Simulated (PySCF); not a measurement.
Work out the structure from these simulated measurements.

Elements present: C, H and S. Monoisotopic mass: 74.0190 u.

- UV, first state: lowest singlet excitation: 2.57 eV (483 nm, f = 0.000) [TDDFT CAM-B3LYP/def2-SVPD]
- Triplet: lowest triplet excitation (Tamm–Dancoff): 2.12 eV [TDA CAM-B3LYP/def2-SVPD]
- 13C NMR: chemical shifts (computed TMS as zero) by class: 255.4 (1 C), 42.8 (2 C) ppm [GIAO KT3/pcSseg-2]
- Rotational structure: rotational constants A, B, C: 8.763, 4.941, 3.289 GHz [PBE0-D3(BJ)/def2-SVP]
- UV, strongest line: among the 10 lowest singlet transitions: S2 at 5.80 eV (214 nm, f = 0.283) [TDDFT CAM-B3LYP/def2-SVPD]
- Dipole: 2.99 D [CAM-B3LYP/def2-SVPD]

Electronic properties: PySCF, gas phase, density fitting. Levels stand in brackets. Geometry: PBE0-D3(BJ)/def2-SVP; no solvent, vibrations or thermal averaging. NMR classes are plain means over equivalent atoms (diastereotopic ones count apart unless rotation or inversion swaps them), as if these changed places fast.

**Question.** Which formula fits the mass and the elements?

**Answer.** C3H6S (calculated 74.0190). No other formula that holds each of these elements comes within 0.0003 u with a fitting electron parity and a possible valence count.

**Question.** Propose a structure and show how it fits.

**Answer.** Numbering: `[CH3:1][C:2]([CH3:3])=[S:4]`. Its formula, C3H6S, gives 1 degree of unsaturation: 0 rings and 1 π bond in the structure found. 3 carbons fall into 2 classes; from least to most shielded: thiocarbonyl carbon [C2] (255.4 ppm), methyl carbon [C1/C3] (42.8 ppm, 2 C). S1 is mainly HOMO→LUMO (weight 0.99); the largest Löwdin shares of the orbital it empties are 0.77 on the thiocarbonyl sulfur, 0.11 on the thiocarbonyl carbon and 0.04 on each of 2 atoms of one kind (methyl carbon), of the orbital it fills 0.42 on the thiocarbonyl sulfur, 0.38 on the thiocarbonyl carbon and 0.05 on each of 2 atoms of one kind (methyl carbon). By its constants the optimised geometry is an asymmetric top. Structure: thioacetone, `C(C)(=S)C`. Computed isomers that give other values at the same levels: `C=CSC` (lowest singlet excitation: 5.26 eV (236 nm, f = 0.001)); `C[C@H]1CS1` (rotational constant A: 11.720 GHz; this holds for the one conformer computed); `SC1CC1` (lowest singlet excitation: 5.22 eV (237 nm, f = 0.004)). The assignments are read from this structure; whether some other isomer fits the data as well wasn't checked.

Wall-clock times with 10 atoms in the input: TDDFT CAM-B3LYP/def2-SVPD (3 runs), 18 to 32 s each; PBE0-D3(BJ)/def2-SVP geometry optimisation (2 runs), 16 to 28 s each; KT3/pcSseg-2 NMR shielding, 24 s. They ran on one thread of Arm Neoverse N1 or Arm Neoverse V2 (where recorded). Each time covers all that its run computed. Some hosts were shared, so the times are rough.
